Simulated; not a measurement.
Consider the formal exchange of groups at a C–C bond: `C=C(F)C(=N)O` + `C=C` → `C=CC(=C)F` + `N=CO`.

Calculated with an electronic-structure code (gas phase, PBE0-D4/def2-TZVP geometries, no zero-point term in ΔE). CCSD(T)/CBS adds triple-zeta CCSD(T) − MP2 to the extrapolated MP2 energy (def2 sets, frozen cores). This one scheme is used for every species. DFT in def2-TZVPP. One conformer a species, not always the lowest.

```csv
level,ΔE (kcal/mol)
PBE-D4,-6.8
PBE0-D4,-6.6
CCSD/def2-TZVPP,-5.7
HF/CBS(def2),-6.8
```

(1) What does CCSD(T)/CBS give? (Estimate.)

Largest T1 diagnostic among the species: 0.014.

Results:

(1) Computed: -5.9 kcal/mol. The listed levels differ from it by -0.9, -0.7, 0.2, -0.9 kcal/mol.

CCSD(T)/CBS has its own doubt, a few kJ/mol and more with outer-core shells, so smaller differences from it don't rank the levels.

Wall times of runs on species here: CCSD(T)/def2-TZVPP single point (4 runs), 2.7 s to 2.5 min each. They ran on 2 to 4 threads of various AMD EPYC and Arm Neoverse processors. Shared hosts; development build.
